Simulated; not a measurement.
Born–Oppenheimer molecular dynamics of CH$_{5}$B (7 atoms, charge 0, multiplicity 1). It starts at the highest image of a converged band. Of that band: Neighbouring images differ by up to 2.3 eV, so the band resolves the path poorly. A vibrational analysis at the climbing image gives one clearly imaginary mode, 995i cm⁻¹: a first-order saddle point.

Computed with RKS PBE0/6-31G* in the program.

```json
{"ensemble": "NVE (velocity Verlet)", "time step": "0.5 fs", "steps asked": "200", "starting velocities drawn for": "300 K", "seed": "8905"}
```

Frames 2.5 fs apart, positions in Å, forces in eV/Å.

Velocities at 45 fs (Å/ps):

```
B -7.58 0.31 -16.76
C 3.84 -0.20 9.56
H 22.72 -19.68 22.31
H 1.27 -4.03 14.85
H 14.92 -0.99 1.77
H -1.43 15.94 47.50
H -1.94 7.74 -20.58
```

```xyz
7
Properties=species:S:1:pos:R:3:forces:R:3 time_fs=45 energy_less_start_eV=-0.317 T=789
B 0.008 0.003 -1.061 0.03 -0.03 -0.06
C 1.138 -0.085 1.784 -1.09 0.80 1.56
H 0.213 -0.538 2.192 0.48 -0.05 -0.30
H 1.986 -0.373 2.404 0.09 0.13 0.11
H 0.965 1.007 1.806 0.37 -0.36 0.04
H 1.331 -0.393 0.789 0.15 -0.51 -1.38
H -0.965 0.392 -0.389 -0.03 0.02 0.04
7
Properties=species:S:1:pos:R:3:forces:R:3 time_fs=47.5 energy_less_start_eV=-0.276 T=726
B -0.011 0.004 -1.103 0.13 -0.07 -0.11
C 1.145 -0.083 1.814 -0.20 0.49 2.31
H 0.278 -0.587 2.239 -0.28 0.06 -0.20
H 1.993 -0.378 2.442 0.13 0.25 -0.11
H 1.010 0.997 1.814 -0.02 0.12 0.28
H 1.338 -0.378 0.840 0.37 -0.93 -2.27
H -0.972 0.413 -0.438 -0.14 0.06 0.10
7
Properties=species:S:1:pos:R:3:forces:R:3 time_fs=50 energy_less_start_eV=-0.282 T=736
B -0.029 0.004 -1.146 0.09 -0.05 -0.02
C 1.152 -0.080 1.854 1.16 -0.95 -1.27
H 0.327 -0.632 2.274 -0.78 0.15 -0.06
H 2.007 -0.368 2.475 0.23 0.20 -0.24
H 1.054 0.994 1.838 -0.37 0.44 0.30
H 1.362 -0.410 0.779 -0.27 0.19 1.23
H -0.987 0.437 -0.482 -0.07 0.03 0.05
7
Properties=species:S:1:pos:R:3:forces:R:3 time_fs=52.5 energy_less_start_eV=-0.205 T=618
B -0.046 0.004 -1.189 -0.04 0.02 0.11
C 1.163 -0.080 1.888 0.91 -1.03 -1.94
H 0.336 -0.667 2.303 -0.27 0.58 -0.19
H 2.034 -0.347 2.494 0.20 0.04 -0.19
H 1.077 1.011 1.879 -0.49 -0.19 0.19
H 1.373 -0.436 0.777 -0.39 0.61 2.07
H -1.005 0.462 -0.523 0.08 -0.03 -0.06
7
Properties=species:S:1:pos:R:3:forces:R:3 time_fs=55 energy_less_start_eV=-0.319 T=792
B -0.064 0.004 -1.231 -0.12 0.06 0.14
C 1.179 -0.085 1.914 0.16 -0.13 0.06
H 0.329 -0.668 2.322 0.26 0.71 -0.11
H 2.073 -0.323 2.503 -0.04 -0.08 -0.04
H 1.071 1.018 1.931 -0.40 -0.62 0.04
H 1.363 -0.429 0.885 0.00 0.13 0.02
H -1.018 0.486 -0.568 0.13 -0.06 -0.10
7
Properties=species:S:1:pos:R:3:forces:R:3 time_fs=57.5 energy_less_start_eV=-0.232 T=661
B -0.083 0.005 -1.272 -0.04 0.02 0.08
C 1.196 -0.091 1.941 -0.17 0.89 2.71
H 0.333 -0.631 2.337 0.08 0.12 0.28
H 2.109 -0.304 2.509 -0.22 -0.17 0.15
H 1.043 0.993 1.986 -0.19 -0.12 -0.14
H 1.354 -0.417 0.986 0.48 -0.74 -3.02
H -1.025 0.507 -0.618 0.05 -0.02 -0.05
7
Properties=species:S:1:pos:R:3:forces:R:3 time_fs=60 energy_less_start_eV=-0.312 T=782
B -0.101 0.005 -1.313 0.10 -0.05 0.00
C 1.213 -0.093 1.978 0.34 -0.14 -0.62
H 0.341 -0.587 2.366 -0.24 -0.59 0.51
H 2.134 -0.295 2.523 -0.12 -0.21 0.30
H 1.003 0.962 2.033 0.06 0.65 -0.27
H 1.367 -0.438 0.944 -0.06 0.30 0.04
H -1.029 0.526 -0.670 -0.08 0.05 0.04
7
Properties=species:S:1:pos:R:3:forces:R:3 time_fs=62.5 energy_less_start_eV=-0.197 T=606
B -0.119 0.006 -1.354 0.15 -0.08 -0.01
C 1.230 -0.096 2.013 -0.36 -0.31 -2.23
H 0.339 -0.575 2.423 0.30 -0.57 0.14
H 2.151 -0.297 2.554 -0.06 -0.12 0.24
H 0.968 0.963 2.064 0.45 0.23 -0.29
H 1.379 -0.445 0.895 -0.35 0.79 2.08
H -1.037 0.549 -0.720 -0.12 0.07 0.07
7
Properties=species:S:1:pos:R:3:forces:R:3 time_fs=65 energy_less_start_eV=-0.272 T=719
B -0.137 0.005 -1.395 0.05 -0.02 0.05
C 1.246 -0.099 2.038 -1.10 0.33 -0.73
H 0.355 -0.595 2.489 0.78 -0.19 -0.30
H 2.164 -0.306 2.599 -0.20 0.08 -0.02
H 0.958 0.976 2.079 0.66 -0.47 -0.11
H 1.372 -0.409 0.957 -0.15 0.24 1.12
H -1.051 0.575 -0.767 -0.03 0.02 0.00
7
Properties=species:S:1:pos:R:3:forces:R:3 time_fs=67.5 energy_less_start_eV=-0.237 T=668
B -0.154 0.005 -1.436 -0.08 0.06 0.12
C 1.257 -0.101 2.061 -0.90 1.00 2.76
H 0.413 -0.628 2.538 0.28 -0.07 -0.29
H 2.165 -0.310 2.642 -0.13 0.20 -0.25
H 0.986 0.967 2.088 0.38 -0.17 0.18
H 1.358 -0.363 1.070 0.36 -0.97 -2.43
H -1.068 0.602 -0.814 0.09 -0.06 -0.08
7
Properties=species:S:1:pos:R:3:forces:R:3 time_fs=70 energy_less_start_eV=-0.286 T=741
B -0.171 0.005 -1.476 -0.10 0.08 0.13
C 1.263 -0.099 2.095 0.17 0.06 0.70
H 0.485 -0.667 2.573 -0.69 -0.22 0.05
H 2.162 -0.304 2.672 0.38 0.12 -0.21
H 1.034 0.951 2.107 -0.16 0.66 0.34
H 1.362 -0.366 1.067 0.29 -0.63 -0.91
H -1.080 0.626 -0.866 0.10 -0.08 -0.10
7
Properties=species:S:1:pos:R:3:forces:R:3 time_fs=72.5 energy_less_start_eV=-0.221 T=642
B -0.189 0.006 -1.515 0.00 0.01 0.08
C 1.270 -0.097 2.132 0.51 -0.75 -2.02
H 0.521 -0.716 2.607 -0.63 0.15 -0.03
H 2.180 -0.290 2.689 0.55 0.00 -0.18
H 1.075 0.967 2.146 -0.41 0.28 0.25
H 1.382 -0.403 1.014 -0.03 0.31 1.93
H -1.086 0.645 -0.923 0.01 -0.01 -0.03
```

Of the whole run (100 fs, mean temperature of the second half 676 K): The conserved energy stayed within 0.19 meV per atom of its start (net change 0.049 meV per atom), so the integration is sound. The kinetic energy rose, since the run started high on the potential surface and went downhill. It ends in pieces (BH + CH4), so much of that is their flight and rotation, not heat. A run of 0.1 ps of so small a system gives no equilibrium averages. The orbitals stay closed-shell, which can raise the energy where a bond breaks towards radicals; this wasn't checked here.

Time of the run: 2.4 min on 1 thread of Arm Neoverse V1, on a shared host, peak memory 0.079 GiB.
